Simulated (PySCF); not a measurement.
Isomers of C3H3N3, one conformer each; single-point electronic energies without zero-point terms and without any empirical dispersion term.

Computed with PySCF at PBE0/pcSseg-1, non-relativistic, each on one gas-phase PBE0-D3(BJ)/def2-SVP geometry that isn't relaxed in the solvent. The solvent is an IEF-PCM continuum (cavity from Bondi-type radii × 1.2). Specific hydrogen bonds and non-electrostatic terms are outside this model.

| isomer | relative energy, gas (kcal/mol) | dipole (D) |
| --- | --- | --- |
| `c1ncncn1` | 0.0 | 0.00 |
| `c1cnncn1` | 27.9 | 2.68 |

How do the relative energies look in chloroform (ε = 4.711)?

```csv
isomer,"relative energy, solvent (kcal/mol)",E(solvent) − E(gas) (kcal/mol),dipole in solvent (D)
`c1ncncn1`,0.0,-4.5,0.00
`c1cnncn1`,26.8,-5.5,3.35
```

The order is unchanged. `c1cnncn1` gains most from the continuum, and it has the largest gas-phase dipole. The gains span 1.0 kcal/mol, the gas-phase energies 27.9 kcal/mol.

Time and hardware: 4 timed runs behind this (PBE0/pcSseg-1 NMR shielding; inputs of 9 atoms) took 6.4 to 15 s of wall time each, on one thread of various AMD EPYC and Arm Neoverse processors (where recorded). Some hosts were shared, so the times are rough.
